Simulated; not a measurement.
Breaking the O3–H5 bond in CH2O2 (SMILES O=CO) (multiplicity 1 held, fragments rigid). Energies count from the point at 0.972 Å.
Geometry at that point (charge 0, multiplicity 1):
```xyz
5

O     -0.61349     0.97602     0.15784
C     -0.37365    -0.18997     0.03505
O      0.84795    -0.71190    -0.16856
H     -1.11669    -0.99665     0.07137
H      1.48286     0.02347    -0.19600
```

Unrestricted levels (U-) break spin symmetry where that is lower. Active spaces are followed from a long bond inwards. Levels need not reach the same state.

Frozen-core correlation.

Codes used: unnamed code (Gaussian basis) for Hartree–Fock, density functionals and correlated methods. Values without a source in brackets are computed.

Question: Give the energy at R = 3.110 Å at the level FIC-MRCISD+Q on CASSCF(4,3)/cc-pVDZ.

Answer: 4.91 eV

Question: Predict the energy at R = 3.110 Å from FIC-NEVPT4(SD) on CASSCF(4,3)/cc-pVDZ.

Answer: 4.95 eV

Question: What is the computed energy at R = 3.110 Å (U-MP2/cc-pVDZ)?

Answer: 5.12 eV

Doubts at one or more of the structures used: a spin-contaminated determinant (U-MP2/cc-pVDZ); active orbitals that take no part (FIC-NEVPT4(SD) on CASSCF(4,3)/cc-pVDZ, FIC-MRCISD+Q on CASSCF(4,3)/cc-pVDZ).

The program is a code for electronic structure.
